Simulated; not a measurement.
A calculation on 1T (CdI2-type) TaSe2 (undistorted form, which takes a superstructure on cooling) returned lattice constant a 3.440 Å, lattice parameter c 6.146 Å, formation enthalpy -0.798 eV/atom.

Task: Which level of theory produced these numbers?
(A) RPBE
(B) PBE-D3(BJ)
(C) PBE
(D) HSE06

Result: B, PBE-D3(BJ)

The others give: PBE 3.497 Å, 6.961 Å, -0.799 eV/atom; HSE06 3.478 Å, 6.797 Å, -0.899 eV/atom; RPBE 3.536 Å, 8.408 Å, -0.751 eV/atom.

Unless a cell is named, each level is at its own relaxed cell (HSE06 23.74, PBE 24.57, PBE-D3(BJ) 21.00, RPBE 30.35 Å³/atom).

Caveats: an element that serves as reference has a cell well above its measured volume (PBE, HSE06, RPBE); the cell comes from a level without a dispersion term, which matters for the spacing of layers, chains or molecules (PBE, HSE06, RPBE); the relaxation could not lower the start's symmetry, so the cell can be a saddle point above a distorted one (PBE, HSE06, RPBE, PBE-D3(BJ)). The program's density-functional and Hartree–Fock values are scalar-relativistic unless marked +SOC, with PAW data made under PBE.
